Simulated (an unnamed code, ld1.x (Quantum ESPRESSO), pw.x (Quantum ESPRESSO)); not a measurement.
# Ra (Z = 88): does the PAW potential hold in the solid?

- Element: Ra (Z = 88)
- Generator: ld1.x (Quantum ESPRESSO) 7.5
- Type: PAW
- Functional: PBE
- Relativity: scalar-relativistic
- Frozen core: [Xe] 4f14 5d10
- Valence charge: 10
- Reference configuration: 6s2 6p6 6d0 7s2 7p0
- Partial waves: 6s (bound): rcut 3.05, rcutus 3.45 bohr; 7s (bound): rcut 3.05, rcutus 3.45 bohr; 6p (bound): rcut 3.35, rcutus 3.75 bohr; 7p (bound, empty): rcut 3.35, rcutus 3.75 bohr; 6d (bound, empty): rcut 4.00, rcutus 4.80 bohr; 6d channel at 4.05 Ry: rcut 4.00, rcutus 4.80 bohr
- Local potential: all-electron potential smoothed inside 4.70 bohr (lloc = -1)
- Core correction: Bessel-smoothed model core, default radius (core density twice the valence density)
- Augmentation charge: BESSEL, radius 2.80 bohr

Atomic tests: cutoffs needed: 8 Ry and 10 Ry (the cutoffs (Ry, on a coarse ladder) from which the occupation-weighted sum of valence levels, in a spherical-Bessel basis at the reference potential, stays within 10 and 1 mRy of its value at 400 Ry); ghost test: no extra level below or beside the all-electron valence levels (s, p, d, f tested) (spherical-Bessel basis up to 400 Ry, 20 bohr box); configuration tests: test run stopped at test 1 of 7 (negative rho).

Crystal test: fcc Ra in pw.x 7.5, no spin, 9³ k-points, Fermi–Dirac smearing 0.01 Ry, cutoffs 40/320 Ry. The reference is all-electron LAPW (unnamed code) with the same functional, mesh and smearing; V0 and B0 come from Birch–Murnaghan fits to the pressures at five volumes. Errors are pseudo minus all-electron; Δ is the rms difference of the E(V) curves that follow from these fits, minima aligned, over ±6 % about the mean V0. Mesh and smearing are coarse, so the numbers serve the comparison and aren't converged zero-temperature values; the lattice is a test structure that the element need not adopt.

The all-electron pressure does not pass through zero within these volumes, so pressures are compared.

Q: How far does the potential miss the all-electron equation of state?

A: mean pressure error (GPa): -0.49. The largest radius (4.80 bohr) exceeds half the bond length (4.33 bohr), so the spheres overlap, which is one possible source of error among others. This is a poor potential for the solid. Atomic configuration tests: test run stopped at test 1 of 7 (negative rho).

```json
{"V (Å³/atom)": "64.820", "P all-electron (GPa)": "0.85", "P pseudo (GPa)": "0.29"}
{"V (Å³/atom)": "66.526", "P all-electron (GPa)": "0.60", "P pseudo (GPa)": "0.08"}
{"V (Å³/atom)": "68.232", "P all-electron (GPa)": "0.38", "P pseudo (GPa)": "-0.10"}
{"V (Å³/atom)": "69.938", "P all-electron (GPa)": "0.19", "P pseudo (GPa)": "-0.27"}
{"V (Å³/atom)": "71.644", "P all-electron (GPa)": "0.01", "P pseudo (GPa)": "-0.42"}
```

Q: At the middle volume, how do free energy and pressure move when the wave cutoff is lowered (ecutrho held at 320 Ry)?

A:

| cutoff (Ry) | shift of F (meV/atom) | shift of P (GPa) |
| --- | --- | --- |
| 18 | +2.1 | -0.01 |
| 24 | +0.3 | -0.00 |
| 32 | +0.1 | +0.00 |

The run at the middle volume (35 k-points, 16 iterations) took about 34 s on one core of a shared host (Neoverse-V1, 32 threads, 247 GiB, load 24).
